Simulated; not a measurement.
Reaction: C3H6 (prop-1-ene, SMILES C(C)=C) → C3H5 (SMILES [CH2]C=C, doublet) + H (doublet) (the C-H bond breaks)
Each species at its own B3LYP-D3(BJ)/def2-TZVP minimum.

Wanted: bond dissociation energy (enthalpy at 298 K, B3LYP-D3(BJ) rigid-rotor harmonic-oscillator terms), in kJ/mol. UHF or UKS for unpaired electrons; spin-orbit terms are left out. CBS(X,Y): correlation extrapolated as X^-3, Hartree-Fock from the larger set. A bracket is a step between two methods taken in the basis named. The functionals are non-relativistic, so their misses hold any scalar relativity. 'core' is core correlation in cc-pwCVTZ, 'X2C' scalar relativity in cc-pVTZ-DK, both at CCSD(T). Where a partner has so few electrons that a lower coupled-cluster level is exact, that level stands in. The UHF reference of C3H5 ([CH2]C=C, doublet) is spin-contaminated (<S^2> up to 0.20 over the pure value in the sets run).

CCSD(T)/CBS(cc-pVTZ,cc-pVQZ) + [CCSDT(Q) - CCSD(T)]/cc-pVDZ + core + X2C gives 367.2 kJ/mol.

**Question.** How far off this value is PBE/def2-TZVPD, in which direction, and which of these levels come nearer: r2SCAN/def2-TZVPD, B3LYP/def2-TZVPD, wB97M-V/def2-TZVPD, CCSD(T)/CBS(cc-pVTZ,cc-pVQZ) + core + X2C?

**Answer.** PBE gives 345.1 kJ/mol, 22.1 kJ/mol below it. Differences of the others: r2SCAN/def2-TZVPD -30.4; B3LYP/def2-TZVPD -16.5; wB97M-V/def2-TZVPD -3.2; CCSD(T)/CBS(cc-pVTZ,cc-pVQZ) + core + X2C 1.9 kJ/mol. Nearer than PBE: B3LYP/def2-TZVPD, wB97M-V/def2-TZVPD, CCSD(T)/CBS(cc-pVTZ,cc-pVQZ) + core + X2C.
